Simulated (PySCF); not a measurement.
Bonds broken one at a time in the series C F-H. Isolated molecules, 0 K electronic values unless said otherwise. Strings in code marks are SMILES. All members: neutral, multiplicity 1. Level: B3LYP-D3(BJ)/def2-TZVP (PySCF), beside PBE-D3(BJ)/def2-TZVP // B3LYP-D3(BJ)/def2-TZVP (PySCF) at the same geometries. B3LYP has the VWN-RPA correlation part, as in Gaussian. 

| species | HOMO–LUMO gap, PBE (eV) | HOMO–LUMO gap, B3LYP-D3(BJ) (eV) |
|---|---|---|
| `CF` | 8.74 | 10.86 |
| `FCF` | 9.01 | 11.08 |
| `C` | 10.36 | 12.07 |
| `FC(F)F` | 10.58 | 12.67 |
| `FC(F)(F)F` | 11.99 | withheld |

Fit y = a + b·x, y being the HOMO–LUMO gap at the first level, to the 4 complete rows by least squares, with x = the PBE value in eV. Give a, b and the rms residual, and predict the withheld value.

Means of the 4 rows: x̄ = 9.6725, ȳ = 11.67 eV. Σ(x − x̄)² = 2.6047 and Σ(x − x̄)(y − ȳ) = 2.3287, so b = 0.894 and a = ȳ − b·x̄ = 3.023 eV. The rms residual is 0.143 eV. At x = 11.99 the line gives 13.74 eV, outside the range of the fitted rows. The run for `FC(F)(F)F` gave 14.51 eV, so the line is off by 0.77 eV, more than twice the rms residual.

Codes: PySCF.
